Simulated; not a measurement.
Energy of Ir in a hypothetical diamond structure (space group No. 227) less that of fcc Ir, by level of theory

No measured value is used here.

| level (code) | value (meV/atom) |
|---|---|
| PBE | 1011 |
| PBEsol | 1208 |
| PBE-D3(BJ) | (withheld) |
| r²SCAN | 1011 |

Problem. Some entries are withheld; supply them.

Solution. 
- PBE-D3(BJ), value (meV/atom): 1246

Density-functional levels without +SOC have no spin–orbit coupling. Each level is taken at its own relaxed cell. The program's density-functional and Hartree–Fock values are scalar-relativistic unless marked +SOC, with PAW data made under PBE.
